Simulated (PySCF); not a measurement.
# LiF: the SCF solver's settings, part 2 of 2

PySCF 2.14.0; each run moves one setting of the base script, with the edits that it forces. The steps go on from the part before.

## (5) DIIS space 4

Variant 3 changes DIIS space: default → 4.

input.py reads:

```python
from pyscf import gto, dft

mol = gto.M(
    atom='Li 0 0 0; F 0 0 2.032',
    basis='cc-pvtz',
    charge=0,
    spin=0,
    verbose=4,
)
mf = dft.RKS(mol, xc='x3lyp')
mf.diis_space = 4
mf.kernel()
mf.analyze()
print('orbital energies (hartree):', mf.mo_energy[..., max(0, mol.nelec[1]-3):mol.nelec[0]+3].round(4))
```

Command:

```sh
$ OMP_NUM_THREADS=1 python input.py
```

Output:

```text
[... 27 set-up lines left out, the same as in an earlier log ...]
diis_space = 4
[... 22 set-up lines left out, the same as in an earlier log ...]
init E= -107.170925271978
  HOMO = -0.496978746011455  LUMO = -0.0911686474925748  gap/eV = 11.04266
cycle= 1 E= -107.279753754551  delta_E= -0.109  |g|= 0.813  |ddm|= 0.781
  HOMO = -0.0304460557067648  LUMO = -0.0286838970164792  gap/eV = 0.04795
cycle= 2 E= -102.104787205595  delta_E= 5.17  |g|= 4.38  |ddm|= 2.08
  HOMO = -0.254276264253609  LUMO = -0.0569354638160711  gap/eV = 5.36992
cycle= 3 E= -107.39499693894  delta_E= -5.29  |g|= 0.261  |ddm|= 1.92
  HOMO = -0.219427517918811  LUMO = -0.065140956911458  gap/eV = 4.19835
cycle= 4 E= -107.400304092376  delta_E= -0.00531  |g|= 0.104  |ddm|=  0.1
  HOMO = -0.236120430076034  LUMO = -0.0654143149472795  gap/eV = 4.64515
cycle= 5 E= -107.402018992843  delta_E= -0.00171  |g|= 0.0202  |ddm|= 0.0395
  HOMO = -0.240529191952984  LUMO = -0.0656070151973562  gap/eV = 4.75987
cycle= 6 E= -107.402082943861  delta_E= -6.4e-05  |g|= 0.00132  |ddm|= 0.00926
  HOMO = -0.240323458967198  LUMO = -0.0655318662670261  gap/eV = 4.75632
cycle= 7 E= -107.40208316133  delta_E= -2.17e-07  |g|= 0.00028  |ddm|= 0.000469
  HOMO = -0.240245555867156  LUMO = -0.0655185746780464  gap/eV = 4.75456
cycle= 8 E= -107.402083174602  delta_E= -1.33e-08  |g|= 5.07e-06  |ddm|= 0.000132
  HOMO = -0.240243775919732  LUMO = -0.0655162117012349  gap/eV = 4.75458
cycle= 9 E= -107.402083174624  delta_E= -2.22e-11  |g|= 6.55e-07  |ddm|= 1.23e-05
  HOMO = -0.240243575634373  LUMO = -0.0655157603172647  gap/eV = 4.75459
Extra cycle  E= -107.402083174625  delta_E= -4.97e-13  |g|= 3.02e-07  |ddm|= 1.91e-06
converged SCF energy = -107.402083174625
**** SCF Summaries ****
Total Energy =                        -107.402083174624551
Nuclear Repulsion Energy =               7.031390105728347
One-electron Energy =                 -165.313074505399896
Two-electron Energy =                   50.879601225047004
Two-electron Coulomb Energy =           63.224644614153881
DFT Exchange-Correlation Energy =      -12.345043389106877
HOMO-LUMO gap [eV] =                     4.754586031025090
**** MO energy ****
MO #1   energy= -24.5227728466385  occ= 2
MO #2   energy= -2.05930759329808  occ= 2
MO #3   energy= -0.961285499473114 occ= 2
MO #4   energy= -0.256250620262598 occ= 2
MO #5   energy= -0.240243575634394 occ= 2
MO #6   energy= -0.240243575634373 occ= 2
MO #7   energy= -0.0655157603172647 occ= 0
MO #8   energy= -0.00187292759952473 occ= 0
MO #9   energy= -0.00187292759950716 occ= 0
MO #10  energy= 0.0285005194598842 occ= 0
MO #11  energy= 0.0649950309249993 occ= 0
MO #12  energy= 0.0681906021464645 occ= 0
MO #13  energy= 0.0681906021464729 occ= 0
MO #14  energy= 0.131455302266941  occ= 0
MO #15  energy= 0.164149811605866  occ= 0
MO #16  energy= 0.16415520400174   occ= 0
MO #17  energy= 0.195890432578317  occ= 0
MO #18  energy= 0.195890432578326  occ= 0
MO #19  energy= 0.243467596100908  occ= 0
MO #20  energy= 0.313517930892708  occ= 0
MO #21  energy= 0.313517930892711  occ= 0
MO #22  energy= 0.337848610418577  occ= 0
MO #23  energy= 0.608608446899007  occ= 0
MO #24  energy= 0.608608446899018  occ= 0
MO #25  energy= 0.609517051494208  occ= 0
MO #26  energy= 0.60951906357751   occ= 0
MO #27  energy= 0.63878896765911   occ= 0
MO #28  energy= 0.653108847117467  occ= 0
MO #29  energy= 0.653108847117475  occ= 0
MO #30  energy= 0.656954756751576  occ= 0
MO #31  energy= 0.656955854231387  occ= 0
MO #32  energy= 0.724996781448466  occ= 0
MO #33  energy= 0.72499678144848   occ= 0
MO #34  energy= 0.777481623901219  occ= 0
MO #35  energy= 1.05109683406424   occ= 0
MO #36  energy= 1.05109683406424   occ= 0
MO #37  energy= 1.07549769949367   occ= 0
MO #38  energy= 1.73182767583499   occ= 0
MO #39  energy= 2.16501652231279   occ= 0
MO #40  energy= 2.1650443563081    occ= 0
MO #41  energy= 2.31544446826481   occ= 0
MO #42  energy= 2.31544446826483   occ= 0
MO #43  energy= 2.31840491538745   occ= 0
MO #44  energy= 2.40155187609044   occ= 0
MO #45  energy= 4.81482288168959   occ= 0
MO #46  energy= 4.81482288168959   occ= 0
MO #47  energy= 4.84913904258483   occ= 0
MO #48  energy= 7.05810090712046   occ= 0
MO #49  energy= 7.06258757756432   occ= 0
MO #50  energy= 7.06311480487557   occ= 0
MO #51  energy= 7.06336981067059   occ= 0
MO #52  energy= 7.0633698106706    occ= 0
MO #53  energy= 7.06410846632455   occ= 0
MO #54  energy= 7.06410846632457   occ= 0
MO #55  energy= 8.4552259915744    occ= 0
MO #56  energy= 8.45535897913903   occ= 0
MO #57  energy= 8.5304635588499    occ= 0
MO #58  energy= 8.54907007725479   occ= 0
MO #59  energy= 8.5490700772548    occ= 0
MO #60  energy= 10.5274026158273   occ= 0
 ** Mulliken pop on meta-lowdin orthogonal AOs  **
 ** Mulliken pop  **
pop of  0 Li 1s           1.99906
pop of  0 Li 2s           0.08551
pop of  0 Li 3s           0.00477
pop of  0 Li 4s           0.00373
pop of  0 Li 2px          0.02829
pop of  0 Li 2py          0.02829
pop of  0 Li 2pz          0.00634
pop of  0 Li 3px          0.00072
pop of  0 Li 3py          0.00072
pop of  0 Li 3pz          0.01240
pop of  0 Li 4px          0.00068
pop of  0 Li 4py          0.00068
pop of  0 Li 4pz          0.00169
pop of  0 Li 3dxy         0.00000
pop of  0 Li 3dyz         0.00921
pop of  0 Li 3dz^2        0.00192
pop of  0 Li 3dxz         0.00921
pop of  0 Li 3dx2-y2      0.00000
pop of  0 Li 4dxy         0.00000
pop of  0 Li 4dyz         0.00009
pop of  0 Li 4dz^2        0.00014
pop of  0 Li 4dxz         0.00009
pop of  0 Li 4dx2-y2      0.00000
pop of  0 Li 4f-3         0.00000
pop of  0 Li 4f-2         0.00000
pop of  0 Li 4f-1         0.00021
pop of  0 Li 4f+0         0.00036
pop of  0 Li 4f+1         0.00021
pop of  0 Li 4f+2         0.00000
pop of  0 Li 4f+3         0.00000
pop of  1 F 1s            1.99996
pop of  1 F 2s            1.96528
pop of  1 F 3s            0.00142
pop of  1 F 4s            0.00014
pop of  1 F 2px           1.95419
pop of  1 F 2py           1.95419
pop of  1 F 2pz           1.90937
pop of  1 F 3px           0.00623
pop of  1 F 3py           0.00623
pop of  1 F 3pz           0.00712
pop of  1 F 4px           0.00005
pop of  1 F 4py           0.00005
pop of  1 F 4pz           0.00011
pop of  1 F 3dxy          0.00000
pop of  1 F 3dyz          0.00026
pop of  1 F 3dz^2         0.00052
pop of  1 F 3dxz          0.00026
pop of  1 F 3dx2-y2       0.00000
pop of  1 F 4dxy          0.00000
pop of  1 F 4dyz          0.00006
pop of  1 F 4dz^2         0.00013
pop of  1 F 4dxz          0.00006
pop of  1 F 4dx2-y2       0.00000
pop of  1 F 4f-3          0.00000
pop of  1 F 4f-2          0.00000
pop of  1 F 4f-1          0.00000
pop of  1 F 4f+0          0.00001
pop of  1 F 4f+1          0.00000
pop of  1 F 4f+2          0.00000
pop of  1 F 4f+3          0.00000
 ** Mulliken atomic charges  **
charge of    0Li =      0.80564
charge of    1F =     -0.80564
Dipole moment(X, Y, Z, Debye): -0.00000, -0.00000, -7.88907
orbital energies (hartree): [-0.2563 -0.2402 -0.2402 -0.0655 -0.0019 -0.0019]
```

It took 2.2 s on 1 thread of Intel Xeon Platinum 8488C, shared host.

This run: E(SCF) = -107.402083 Eh (no change), 9 cycles, μ = 7.89 D.

## (6) All runs together

This closing draws on all 2 parts.

| run | E(SCF) (hartree) | from base (eV) | cycles | gap (eV) | SCF dipole (D) |
| --- | --- | --- | --- | --- | --- |
| base | -107.402083 | 0 | 9 | 4.75 | 7.89 |
| point-group symmetry on | -107.402083 | 0.0000 | 9 | 4.75 | 7.89 |
| damping 0.5 | -107.402083 | 0.0000 | 12 | 4.75 | 7.89 |
| DIIS space 4 | -107.402083 | 0.0000 | 9 | 4.75 | 7.89 |

Wall time on 1 thread of Intel Xeon Platinum 8488C, shared host, start-up included: base 3.2 s; point-group symmetry on 2.5 s; damping 0.5 3.3 s; DIIS space 4 2.2 s.

Distance from each run's final energy (log10 hartree) by cycle:

| run | cycle 1 | cycle 2 | cycle 3 | cycle 5 | cycle 8 | cycle 12 |
| --- | --- | --- | --- | --- | --- | --- |
| base | -0.9 | 0.7 | -2.1 | -4.2 | -10.0 | done |
| point-group symmetry on | -0.9 | 0.7 | -2.1 | -4.2 | -10.0 | done |
| damping 0.5 | -0.9 | -1.8 | -2.5 | -3.6 | -4.1 | < -11 |
| DIIS space 4 | -0.9 | 0.7 | -2.1 | -4.2 | -10.6 | done |

In words: With point-group symmetry on or damping 0.5 or DIIS space 4 the SCF ends at the base energy. The base needs 9 cycles and the run with damping 0.5 needs 12.
